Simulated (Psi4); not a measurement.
# CH2F2 (difluoromethane) at HF/STO-3G

What is the vertical electron affinity of CH2F2 (difluoromethane) at HF/STO-3G? 

The calculation is run with Psi4 1.11.

1 further run of the same task is left out (set aside as unsound or not needed).

### Step 1. The molecule

CH2F2 has 5 atoms, charge 0, and is taken as a singlet. As SMILES, `FCF`. The coordinates come from a PBE0-D4/def2-TZVP relaxation.

Bond lengths: F1–C2 1.351 Å, C2–F3 1.351 Å, C2–H4 1.093 Å, C2–H5 1.094 Å. Angles: F1–C2–F3 108.6°, F1–C2–H4 108.8°, F1–C2–H5 108.8°, F3–C2–H4 108.8°, F3–C2–H5 108.8°, H4–C2–H5 113.0°.

### Step 2. Energy and gradient at HF/STO-3G

Contents of job.json:

```json
{
  "schema_name": "qcschema_input",
  "schema_version": 1,
  "molecule": {
    "schema_name": "qcschema_molecule",
    "schema_version": 2,
    "symbols": ["F", "C", "F", "H", "H"],
    "geometry": [-2.02824305, 0.36131564, 1.31959575, 0.01908623, -0.03193637, -0.15552446, 2.06074634, -0.33863892, 1.34775267, -0.26966392, -1.7629255, -1.24627438, 0.31237173, 1.63310132, -1.34378425],
    "molecular_charge": 0,
    "molecular_multiplicity": 1,
    "fix_symmetry": "c1",
    "fix_com": true,
    "fix_orientation": true
  },
  "driver": "gradient",
  "model": {
    "method": "hf",
    "basis": "STO-3G"
  },
  "keywords": {
    "puream": true,
    "e_convergence": 1e-09,
    "d_convergence": 1e-08,
    "scf_type": "pk",
    "scf_properties": ["MAYER_INDICES", "MULLIKEN_CHARGES", "QUADRUPOLE"]
  }
}
```

The run is started by

```sh
$ psi4 --qcschema job.json -n 1 --memory 1600MB
```

stdout:

```text
[...]
  Running in c1 symmetry.
[...]
  Nuclear repulsion =   77.468210557766199
[...]
  Multiplicity = 1
[...]
  Nalpha       = 13
  Nbeta        = 13
[...]
    Number of basis functions: 17
[...]
   @RHF iter   1:  -234.51079385492719   -1.48022e+00   2.30642e-02 DIIS/ADIIS
[...]
   @RHF iter  10:  -234.62460130621392   -2.84217e-14   6.11424e-10 DIIS
[...]
    Orbital Energies [Eh]
    ---------------------
    Doubly Occupied:
       1A    -25.947753     2A    -25.947602     3A    -11.198937
       4A     -1.551014     5A     -1.483436     6A     -0.879578
       7A     -0.683032     8A     -0.637374     9A     -0.595784
      10A     -0.492252    11A     -0.454086    12A     -0.449134
      13A     -0.407800
[...]
  @RHF Final Energy:  -234.62460130621392
   => Energetics <=
    Nuclear Repulsion Energy =             77.4682105577661986
    One-Electron Energy =                -482.7300580097418106
    Two-Electron Energy =                 170.6372461457616794
    Total Energy =                       -234.6246013062139184
[...]
 Multipole Moments:
 ------------------------------------------------------------------------------------
     Multipole            Electronic (a.u.)      Nuclear  (a.u.)        Total (a.u.)
 ------------------------------------------------------------------------------------
 L = 1.  Multiply by 2.5417464519 to convert [e a0] to [Debye]
 Dipole X            :         -0.4488205            0.4497548            0.0009343
 Dipole Y            :          0.1028709           -0.1173519           -0.0144810
 Dipole Z            :        -20.9806878           20.4829304           -0.4977574
 Magnitude           :                                                    0.4979689
 L = 2.  Multiply by 1.3450342976 to convert [e a0^2] to [Debye ang]
 Quadrupole XX       :        -87.6149918           75.4164886          -12.1985032
 Quadrupole XY       :         12.2329632          -11.8942888            0.3386744
[...]
  Mulliken Charges: (a.u.)
   Center  Symbol    Alpha    Beta     Spin     Total
       1     F     4.57765  4.57765  0.00000 -0.15531
       2     C     2.91111  2.91111  0.00000  0.17777
       3     F     4.57766  4.57766  0.00000 -0.15532
       4     H     0.46678  0.46678  0.00000  0.06644
       5     H     0.46679  0.46679  0.00000  0.06642
   Total alpha = 13.00000, Total beta = 13.00000, Total charge =  0.00000
  Mayer Bond Indices:
[...]
  -Total Gradient:
     Atom            X                  Y                   Z
    ------   -----------------  -----------------  -----------------
       1        0.028865679828    -0.005521159857    -0.020111156229
       2       -0.000045755526     0.000103816466     0.006715361669
       3       -0.028780258509     0.004348681460    -0.020510348000
       4        0.001154377145     0.007393808691     0.016782202116
       5       -0.001194042937    -0.006325146761     0.017123940443
[...]
```

The result, in JSON:

```text
{
 "driver": "gradient",
 "model": {
  "method": "hf",
  "basis": "STO-3G"
 },
 "success": true,
 "return_result": [0.02886567982774335, -0.005521159856641131, -0.02011115622863796, -4.575552649212743e-05, 0.00010381646587640653, 0.006715361669450068, -0.028780258508838086, 0.0043486814602862744, -0.02051034800001017, 0.0011543771447212053, 0.007393808691129877, 0.016782202115771166, -0.0011940429368604497, -0.006325146760787492, 0.017123940443422747],
 "properties": {
  "calcinfo_nbasis": 17,
  "calcinfo_nmo": 17,
  "calcinfo_nalpha": 13,
  "calcinfo_nbeta": 13,
  "calcinfo_natom": 5,
  "nuclear_repulsion_energy": 77.4682105577662,
  "return_energy": -234.62460130621392,
  "return_gradient": [0.02886567982774335, -0.005521159856641131, -0.02011115622863796, -4.575552649212743e-05, 0.00010381646587640653, 0.006715361669450068, -0.028780258508838086, 0.0043486814602862744, -0.02051034800001017, 0.0011543771447212053, 0.007393808691129877, 0.016782202115771166, -0.0011940429368604497, -0.006325146760787492, 0.017123940443422747],
  "scf_one_electron_energy": -482.7300580097418,
  "scf_two_electron_energy": 170.63724614576168,
  "scf_dipole_moment": [0.0009343194065449811, -0.014480991954157418, -0.4977574379861629],
  "scf_total_energy": -234.62460130621392,
  "scf_total_gradient": [0.02886567982774335, -0.005521159856641131, -0.02011115622863796, -4.575552649212743e-05, 0.00010381646587640653, 0.006715361669450068, -0.028780258508838086, 0.0043486814602862744, -0.02051034800001017, 0.0011543771447212053, 0.007393808691129877, 0.016782202115771166, -0.0011940429368604497, -0.006325146760787492, 0.017123940443422747],
  "scf_iterations": 10
 }
}
```

Run time: 2.5 s. Hardware: 1 thread of Intel Xeon Platinum 8259CL at 2.50GHz (Skylake/Cascade Lake), shared host; peak memory 0.18 GiB.

### Step 3. The doublet anion: a single-point energy at UHF/STO-3G

Contents of input.in:

```
memory 1.6 GB

molecule geom {
  -1 2
  F     -1.073300     0.191200     0.698300
  C      0.010100    -0.016900    -0.082300
  F      1.090500    -0.179200     0.713200
  H     -0.142700    -0.932900    -0.659500
  H      0.165300     0.864200    -0.711100
  symmetry c1
}

set basis STO-3G
set reference uhf
set puream true
set e_convergence 1e-09
set d_convergence 1e-08
set scf_type pk
set maxiter 100

E, wfn = energy("scf", return_wfn=True)
oeprop(wfn, "DIPOLE", "QUADRUPOLE", "MULLIKEN_CHARGES")
```

The run is started by

```sh
$ psi4 -i input.in -o input.out -n 1
```

input.out:

```text
[...]
  Running in c1 symmetry.
[...]
  Nuclear repulsion =   77.468210530799951
[...]
  Multiplicity = 2
[...]
  Nalpha       = 14
  Nbeta        = 13
[...]
    Number of basis functions: 17
[...]
   @UHF iter   1:  -234.02390800135385   -9.93334e-01   1.31881e-02 DIIS/ADIIS
[...]
   @UHF iter  18:  -234.07217471235694    8.81073e-13   3.58786e-09 DIIS
[...]
   @S^2 Observed:                7.681127860E-01
[...]
    Orbital Energies [Eh]
    ---------------------
    Alpha Occupied:
       1A    -25.402612     2A    -25.400920     3A    -10.639688
       4A     -1.136777     5A     -1.077341     6A     -0.490557
       7A     -0.269043     8A     -0.250340     9A     -0.228359
      10A     -0.069363    11A     -0.069174    12A     -0.031016
      13A      0.001382    14A      0.514029
    Alpha Virtual:
      15A      1.033588    16A      1.044253    17A      1.105073
    Beta Occupied:
[...]
  @UHF Final Energy:  -234.07217471235694
   => Energetics <=
    Nuclear Repulsion Energy =             77.4682105307999507
    One-Electron Energy =                -493.9323379502346825
    Two-Electron Energy =                 182.3919527070777633
    Total Energy =                       -234.0721747123569401
  UHF NO Occupations:
  HONO-2 :   12  A 1.9987442
  HONO-1 :   13  A 1.9930195
[...]
 Multipole Moments:
 ------------------------------------------------------------------------------------
     Multipole            Electronic (a.u.)      Nuclear  (a.u.)        Total (a.u.)
 ------------------------------------------------------------------------------------
 L = 1.  Multiply by 2.5417464519 to convert [e a0] to [Debye]
 Dipole X            :         -0.0032396            0.0050676            0.0018281
 Dipole Y            :          0.0861449           -0.0757344            0.0104105
 Dipole Z            :          2.9876831           -2.6109082            0.3767749
 Magnitude           :                                                    0.3769231
 L = 2.  Multiply by 1.3450342976 to convert [e a0^2] to [Debye ang]
 Quadrupole XX       :        -90.3345146           75.4087096          -14.9258050
 Quadrupole XY       :         12.4719611          -11.8922736            0.5796875
[...]
  Mulliken Charges: (a.u.)
   Center  Symbol    Alpha    Beta     Spin     Total
       1     F     4.79623  4.57761  0.21861 -0.37384
       2     C     3.36883  2.64596  0.72287 -0.01479
       3     F     4.79414  4.57890  0.21524 -0.37303
       4     H     0.52039  0.59875 -0.07836 -0.11915
       5     H     0.52041  0.59878 -0.07837 -0.11919
   Total alpha = 14.00000, Total beta = 13.00000, Total charge = -1.00000
    Psi4 run time: 0:00:00.93
```

It took 2.4 s on 1 thread of Intel Xeon Platinum 8259CL at 2.50GHz (Skylake/Cascade Lake), shared host; peak memory 0.18 GiB.

### Step 4. Results

At HF/STO-3G:

| quantity | value |
| --- | --- |
| singlet CH2F2: total energy | -234.62460 Eh |
| singlet CH2F2: dipole moment | 1.27 D |
| singlet CH2F2: HOMO energy | -11.10 eV |
| singlet CH2F2: LUMO energy | 16.11 eV |
| singlet CH2F2: HOMO–LUMO gap | 27.21 eV |
| singlet CH2F2: largest force on an atom | 1.831 eV/Å |
| doublet anion: total energy | -234.07217 Eh |
| doublet anion: HOMO energy (highest over α and β) | 13.99 eV |
| doublet anion: LUMO energy (lowest over α and β) | 28.13 eV |
| doublet anion: ⟨S²⟩ | 0.768 |
| vertical electron affinity (to the doublet anion) | -15.032 eV |

What this shows: The anion lies 15.03 eV (1450 kJ/mol) above the neutral: the electron isn't bound at this level, and such a value depends on the basis. Without diffuse functions anions come out too high. Hartree–Fock misses the correlation that binds many anions. The largest force (singlet CH2F2) is 1.83 eV/Å: the shape isn't a stationary point for this species at this level. In a minimal basis such a difference can be off by several eV, whatever the method. Mulliken charges (doublet anion) run from -0.37 on F1 to -0.01 on C2. The HOMO (doublet anion) lies at positive energy, 13.99 eV: the electron is unbound at this level or held by a compact basis; values depend on the basis.
